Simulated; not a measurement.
# Nudged elastic band run: CH$_{8}$Si

The input (input.yaml):

```yaml
crystal:
  periodic: [false, false, false]
  atoms:
    - { symbol: Si, position_ang: [0.507413, -0.111701, 0.133785] }
    - { symbol: C, position_ang: [0.458324, -0.084449, 2.020207] }
    - { symbol: H, position_ang: [-0.577221, -0.17184, 2.385544] }
    - { symbol: H, position_ang: [1.040977, -0.919519, 2.440849] }
    - { symbol: H, position_ang: [0.879415, 0.855799, 2.4106] }
    - { symbol: H, position_ang: [1.911006, 0.017036, -0.360856] }
    - { symbol: H, position_ang: [-0.291995, 1.016756, -0.431571] }
    - { symbol: H, position_ang: [-0.057164, -1.391, -0.391323] }
    - { symbol: H, position_ang: [-3.226591, 0.770324, 0.883411] }
    - { symbol: H, position_ang: [-3.609563, 0.566494, 1.509053] }
basis:
  gaussian: { orbitals: def2-SVP }
hamiltonian:
  xc: b3lyp
neb:
  order_check: false
  images: 9
  f_tol: 0.05
  max_iterations: 60
  final_atoms:
    - { symbol: Si, position_ang: [-0.30869328, 0.24733105, -1.04522848] }
    - { symbol: C, position_ang: [-0.28384371, -0.13744159, 3.16592842] }
    - { symbol: H, position_ang: [-0.52087345, -0.42890213, 4.19911468] }
    - { symbol: H, position_ang: [0.18496224, -0.98470766, 2.6453585] }
    - { symbol: H, position_ang: [0.40889367, 0.7161538, 3.17503258] }
    - { symbol: H, position_ang: [0.83540943, 0.95111115, -0.39965699] }
    - { symbol: H, position_ang: [-0.2364487, 0.43379186, -2.52233936] }
    - { symbol: H, position_ang: [-0.24328381, -1.20705991, -0.72594654] }
    - { symbol: H, position_ang: [-1.5919584, 0.81045098, -0.53820052] }
    - { symbol: H, position_ang: [-1.20956298, 0.14717244, 2.6456367] }
  initial_path:
    images:
      - { positions_ang: [[0.507413, -0.111701, 0.133785], [0.458324, -0.084449, 2.020207], [-0.577221, -0.17184, 2.385544], [1.040977, -0.919519, 2.440849], [0.879415, 0.855799, 2.4106], [1.911006, 0.017036, -0.360856], [-0.291995, 1.016756, -0.431571], [-0.057164, -1.391, -0.391323], [-3.226591, 0.770324, 0.883411], [-3.609563, 0.566494, 1.509053]] }
      - { positions_ang: [[0.40702084, -0.09095322, 0.10742451], [0.36512278, -0.06758773, 2.06055158], [-0.66453202, -0.19621803, 2.42593926], [0.98227459, -0.87977958, 2.4725682], [0.75086978, 0.88824702, 2.44653962], [1.80579757, 0.00776179, -0.38388317], [-0.36604627, 1.05168814, -0.44373762], [-0.18499649, -1.35102512, -0.4099011], [-2.90841227, 0.68040181, 0.81595443], [-3.15249752, 0.50536491, 1.50824329]] }
      - { positions_ang: [[0.30662869, -0.07020545, 0.08106402], [0.27192157, -0.05072646, 2.10089617], [-0.75184303, -0.22059605, 2.46633451], [0.92357217, -0.84004015, 2.50428741], [0.62232455, 0.92069504, 2.48247924], [1.70058915, -0.00151242, -0.40691033], [-0.44009753, 1.08662028, -0.45590424], [-0.31282898, -1.31105023, -0.42847921], [-2.59023353, 0.59047962, 0.74849786], [-2.69543205, 0.44423582, 1.50743358]] }
      - { positions_ang: [[0.20623653, -0.04945767, 0.05470353], [0.17872035, -0.03386519, 2.14124075], [-0.83915405, -0.24497408, 2.50672977], [0.86486976, -0.80030073, 2.53600661], [0.49377933, 0.95314305, 2.51841887], [1.59538072, -0.01078663, -0.4299375], [-0.5141488, 1.12155241, -0.46807086], [-0.44066147, -1.27107535, -0.44705731], [-2.2720548, 0.50055743, 0.68104128], [-2.23836657, 0.38310673, 1.50662387]] }
      - { positions_ang: [[0.10584438, -0.02870989, 0.02834303], [0.08551914, -0.01700392, 2.18158533], [-0.92646506, -0.2693521, 2.54712502], [0.80616735, -0.7605613, 2.56772581], [0.3652341, 0.98559107, 2.55435849], [1.49017229, -0.02006084, -0.45296467], [-0.58820007, 1.15648455, -0.48023748], [-0.56849396, -1.23110046, -0.46563541], [-1.95387607, 0.41063524, 0.61358471], [-1.7813011, 0.32197764, 1.50581416]] }
      - { positions_ang: [[0.00545222, -0.00796211, 0.00198254], [-0.00768208, -0.00014265, 2.22192992], [-1.01377608, -0.29373013, 2.58752028], [0.74746493, -0.72082188, 2.59944502], [0.23668888, 1.01803909, 2.59029811], [1.38496386, -0.02933504, -0.47599183], [-0.66225133, 1.19141669, -0.4924041], [-0.69632645, -1.19112558, -0.48421352], [-1.63569733, 0.32071305, 0.54612814], [-1.32423562, 0.26084855, 1.50500444]] }
      - { positions_ang: [[-0.05737688, 0.04309652, -0.20745966], [-0.06291441, -0.02760243, 2.41072962], [-0.91519555, -0.32076453, 2.90983916], [0.63496439, -0.77359904, 2.60862771], [0.27112984, 0.95766203, 2.707245], [1.27505298, 0.16675419, -0.46072486], [-0.57709081, 1.03989172, -0.89839115], [-0.60571792, -1.19431244, -0.53256012], [-1.62694955, 0.41866064, 0.32926241], [-1.30130109, 0.23811333, 1.7331309]] }
      - { positions_ang: [[-0.12020598, 0.09415515, -0.41690187], [-0.11814673, -0.05506222, 2.59952932], [-0.81661502, -0.34779893, 3.23215804], [0.52246386, -0.82637619, 2.61781041], [0.30557079, 0.89728497, 2.8241919], [1.16514209, 0.36284343, -0.44545789], [-0.49193028, 0.88836676, -1.3043782], [-0.5151094, -1.19749931, -0.58090673], [-1.61820176, 0.51660823, 0.11239668], [-1.27836656, 0.21537811, 1.96125735]] }
      - { positions_ang: [[-0.18303508, 0.14521378, -0.62634407], [-0.17337906, -0.08252201, 2.78832902], [-0.7180345, -0.37483333, 3.55447692], [0.40996332, -0.87915335, 2.62699311], [0.34001175, 0.83690792, 2.94113879], [1.0552312, 0.55893267, -0.43019093], [-0.40676975, 0.73684179, -1.71036526], [-0.42450087, -1.20068618, -0.62925333], [-1.60945397, 0.61455581, -0.10446906], [-1.25543204, 0.19264289, 2.1893838]] }
      - { positions_ang: [[-0.24586418, 0.19627242, -0.83578628], [-0.22861139, -0.1099818, 2.97712872], [-0.61945397, -0.40186773, 3.8767958], [0.29746278, -0.9319305, 2.6361758], [0.37445271, 0.77653086, 3.05808569], [0.94532031, 0.75502191, -0.41492396], [-0.32160923, 0.58531683, -2.11635231], [-0.33389234, -1.20387305, -0.67759994], [-1.60070619, 0.7125034, -0.32133479], [-1.23249751, 0.16990766, 2.41751025]] }
      - { positions_ang: [[-0.30869328, 0.24733105, -1.04522848], [-0.28384371, -0.13744159, 3.16592842], [-0.52087345, -0.42890213, 4.19911468], [0.18496224, -0.98470766, 2.6453585], [0.40889367, 0.7161538, 3.17503258], [0.83540943, 0.95111115, -0.39965699], [-0.2364487, 0.43379186, -2.52233936], [-0.24328381, -1.20705991, -0.72594654], [-1.5919584, 0.81045098, -0.53820052], [-1.20956298, 0.14717244, 2.6456367]] }
```

Command:

```bash
$ dft run input.yaml --threads 1 --pin off --max-ram 2048MiB --backend cpu --events-out ev --progress --plain --runs-dir out
```

Output, in part (warnings, iteration lines, the closing report on the highest movable image, with atoms numbered from 0):

```
NEB end point (image 0): max|allowed force component| = 1.833e-2 eV/Å (the criterion of neb.relax_end_points is 1.000e-2)
NEB end point (image 10): max|allowed force component| = 4.778e-3 eV/Å (the criterion of neb.relax_end_points is 1.000e-2)
NEB iter   1: max|band force component| = 5.514e0 eV/Å  barrier→ = 6.1575 eV  barrier← = 6.5889 eV  Δτ_max = 0.2000 Å  (229 SCF iters)
NEB iter   2: max|band force component| = 3.205e0 eV/Å  barrier→ = 3.9200 eV  barrier← = 4.3514 eV  Δτ_max = 0.2000 Å  (210 SCF iters)
NEB iter   3: max|band force component| = 3.080e0 eV/Å  barrier→ = 2.6523 eV  barrier← = 3.0836 eV  Δτ_max = 0.2000 Å  (202 SCF iters)
NEB iter   4: max|band force component| = 1.845e0 eV/Å  barrier→ = 3.1343 eV  barrier← = 3.5657 eV  Δτ_max = 0.2000 Å  (199 SCF iters)
NEB iter   5: max|band force component| = 1.610e0 eV/Å  barrier→ = 3.5260 eV  barrier← = 3.9573 eV  Δτ_max = 0.1138 Å  (196 SCF iters)
NEB iter   6: max|band force component| = 1.481e0 eV/Å  barrier→ = 3.3550 eV  barrier← = 3.7864 eV  Δτ_max = 0.1988 Å  (188 SCF iters)
NEB iter   7: max|band force component| = 9.388e-1 eV/Å  barrier→ = 3.2352 eV  barrier← = 3.6666 eV  Δτ_max = 0.2000 Å  (191 SCF iters)
NEB iter   8: max|band force component| = 2.795e0 eV/Å  barrier→ = 3.3500 eV  barrier← = 3.7814 eV  Δτ_max = 0.0987 Å  (194 SCF iters)
NEB iter   9: max|band force component| = 6.904e-1 eV/Å  barrier→ = 2.9487 eV  barrier← = 3.3801 eV  Δτ_max = 0.1970 Å  (192 SCF iters)
NEB iter  10: max|band force component| = 1.354e0 eV/Å  barrier→ = 2.6412 eV  barrier← = 3.0726 eV  Δτ_max = 0.1013 Å  (190 SCF iters)
NEB iter  11: max|band force component| = 1.529e0 eV/Å  barrier→ = 2.7381 eV  barrier← = 3.1694 eV  CI = image 5  Δτ_max = 0.2000 Å  (185 SCF iters)
NEB iter  12: max|band force component| = 8.091e-1 eV/Å  barrier→ = 3.3036 eV  barrier← = 3.7349 eV  CI = image 5  Δτ_max = 0.1454 Å  (192 SCF iters)
NEB iter  13: max|band force component| = 4.010e-1 eV/Å  barrier→ = 3.2260 eV  barrier← = 3.6574 eV  CI = image 5  Δτ_max = 0.1172 Å  (179 SCF iters)
NEB iter  14: max|band force component| = 4.437e-1 eV/Å  barrier→ = 3.2192 eV  barrier← = 3.6505 eV  CI = image 5  Δτ_max = 0.0587 Å  (179 SCF iters)
NEB iter  15: max|band force component| = 2.989e-1 eV/Å  barrier→ = 3.1945 eV  barrier← = 3.6258 eV  CI = image 5  Δτ_max = 0.0588 Å  (182 SCF iters)
NEB iter  16: max|band force component| = 1.753e-1 eV/Å  barrier→ = 3.1796 eV  barrier← = 3.6110 eV  CI = image 5  Δτ_max = 0.0591 Å  (179 SCF iters)
NEB iter  17: max|band force component| = 1.641e-1 eV/Å  barrier→ = 3.1727 eV  barrier← = 3.6041 eV  CI = image 5  Δτ_max = 0.0587 Å  (181 SCF iters)
NEB iter  18: max|band force component| = 7.231e-2 eV/Å  barrier→ = 3.1708 eV  barrier← = 3.6022 eV  CI = image 5  Δτ_max = 0.1143 Å  (182 SCF iters)
NEB iter  19: max|band force component| = 9.257e-2 eV/Å  barrier→ = 3.1702 eV  barrier← = 3.6016 eV  CI = image 5  Δτ_max = 0.0535 Å  (183 SCF iters)
NEB iter  20: max|band force component| = 7.994e-2 eV/Å  barrier→ = 3.1699 eV  barrier← = 3.6013 eV  CI = image 5  Δτ_max = 0.0383 Å  (176 SCF iters)
NEB iter  21: max|band force component| = 4.426e-2 eV/Å  barrier→ = 3.1697 eV  barrier← = 3.6011 eV  CI = image 5  Δτ_max = 0.0000 Å  (364 SCF iters)
Total energy: -9038.69208674 eV, -332.1658075420 hartree
Atom 0 at    -0.243008     0.060124     0.017806 Å, force     0.021071    -0.006023     0.018180 eV/Å
Atom 1 at    -0.078481     0.044919     2.231946 Å, force     0.015331     0.015267    -0.020341 eV/Å
Atom 2 at    -0.842632     0.037360     3.032342 Å, force    -0.007466    -0.002032     0.008666 eV/Å
Atom 3 at     0.537194    -0.861626     2.322871 Å, force    -0.011515     0.001573     0.001257 eV/Å
Atom 4 at     0.538758     0.948165     2.343198 Å, force    -0.002231    -0.003924     0.005486 eV/Å
Atom 5 at     1.279768     0.050504     0.077830 Å, force    -0.009789    -0.000610    -0.000286 eV/Å
Atom 6 at    -0.525729     1.346251    -0.684196 Å, force    -0.003678     0.014353    -0.006169 eV/Å
Atom 7 at    -0.550986    -1.233856    -0.656688 Å, force    -0.003268    -0.011050    -0.010790 eV/Å
Atom 8 at    -1.906399     0.086649     0.528453 Å, force    -0.011741    -0.000872     0.002113 eV/Å
Atom 9 at    -1.173882     0.069409     1.386138 Å, force     0.013286    -0.006681     0.001883 eV/Å
Dipole moment:     0.028524    -0.002263     0.275063 e Å
```

The forces met the threshold. Neighbouring images differ by up to 2.4 eV, so the band resolves the path poorly. A vibrational analysis at the climbing image gives one clearly imaginary mode, 1714i cm⁻¹: a first-order saddle point. The orbitals stay closed-shell, which can raise the energy where a bond breaks towards radicals; this wasn't checked here.

Final band (atoms are numbered from 1 in the order of the input):

```tsv
image	path coordinate (Å)	energy (eV)	Si1–C2 (Å)	H9–H10 (Å)	Si1–H9 (Å)
0	0.00	0.00	1.89	0.76	3.91
1	0.76	0.00	1.89	0.76	3.56
2	1.53	0.03	1.89	0.76	3.19
3	2.29	0.24	1.90	0.76	2.70
4	3.05	1.11	1.96	0.77	2.17
5	3.82	3.17	2.22	1.13	1.74
6	4.80	0.79	2.84	1.58	1.51
7	5.78	-0.24	3.41	1.96	1.49
8	6.77	-0.41	3.97	2.60	1.49
9	7.75	-0.43	4.20	3.01	1.49
10	8.74	-0.43	4.23	3.27	1.49
```

The run took 6.3 min on 1 thread of Arm Neoverse V1, with other jobs on the host, peak memory 0.14 GiB.
